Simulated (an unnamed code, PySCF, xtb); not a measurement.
Protons, H atoms and electrons added to or taken from COC=O. Gas-phase values, no solvent. One relaxed conformer stands for each flexible species; it need not be the lowest. Strings in code marks are SMILES.

Quantity: gas-phase deprotonation enthalpy at 298 K, in kJ/mol. Thermal and zero-point terms are GFN2-xTB rigid-rotor harmonic values (xtb). Levels without diffuse functions put anions too high.

Level 1: frozen-core MP2/aug-cc-pVTZ // r2SCAN-D4/def2-TZVPD (unnamed code)
Level 2: SVWN5/6-31G* // r2SCAN-D4/def2-TZVPD (PySCF)
Level 3: frozen-core MP2/6-31G* // r2SCAN-D4/def2-TZVPD (PySCF)
Level 4: HF/6-31G* // r2SCAN-D4/def2-TZVPD (PySCF)

| species | level 2 | level 3 | level 4 |
|---|---|---|---|
| proton removed from C1: `O([CH2-])C=O` (not the most acidic site) | 1698.0 | 1754.6 | 1774.6 |

### Question
What does level 1 give for each?

### Answer

- proton removed from C1: `O([CH2-])C=O` (not the most acidic site): 1664.2
